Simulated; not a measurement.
Pulling on the C1–Cl2 bond in CCl (multiplicity 2 held). Energies count from the point at 1.656 Å.


R- and RO- levels are restricted; in cc, def2 and unpolarised 6-31G sets they are followed outwards from rest. U- levels take the lowest unrestricted solution at each point, which mixes spins at long bonds. Levels need not reach the same state.

Frozen-core correlation.

The values were computed with Gaussian orbitals. Each number belongs to the level named beside it.

Energies in eV.

| R (Å) | RO-MP2/cc-pV(D+d)Z | U-MP2/cc-pV(D+d)Z | RO-SCS-MP2/cc-pV(D+d)Z | U-CCSD/cc-pV(D+d)Z |
|---|---|---|---|---|
| 1.325 | 3.06 | 3.09 | 3.11 | 3.22 |
| 1.491 | 0.54 | 0.56 | 0.57 | 0.62 |
| 1.656 | 0.00 | 0.00 | 0.00 | 0.00 |
| 1.822 | 0.27 | 0.26 | 0.24 | 0.21 |
| 1.988 | ? | 0.83 | 0.78 | 0.73 |
| 2.236 | 1.84 | 2.19 | 1.74 | 1.64 |
| 2.484 | 2.80 | 3.06 | 2.65 | 2.47 |
| 2.899 | 4.08 | 3.52 | 3.88 | 3.20 |
| 3.313 | 4.94 | 3.66 | 4.68 | 3.39 |
| 3.810 | 5.48 | 3.71 | 5.14 | 3.45 |
| 4.472 | 5.55 | 3.73 | 5.07 | 3.47 |
| 5.300 | ? | 3.73 | 4.38 | 3.48 |
| 6.625 | 3.80 | 3.74 | 2.82 | 3.48 |

Some entries are withheld; supply them.


- 5.300, RO-MP2/cc-pV(D+d)Z: 5.05
- 1.988, RO-MP2/cc-pV(D+d)Z: 0.84

Doubts at one or more of the structures used: a restricted determinant that unrestricted orbitals would lower (RO-MP2/cc-pV(D+d)Z, RO-SCS-MP2/cc-pV(D+d)Z); a spin-contaminated determinant (U-MP2/cc-pV(D+d)Z, U-CCSD/cc-pV(D+d)Z); T1 above 0.05 (U-CCSD/cc-pV(D+d)Z); the program's own flag: other amplitudes (U-CCSD/cc-pV(D+d)Z).
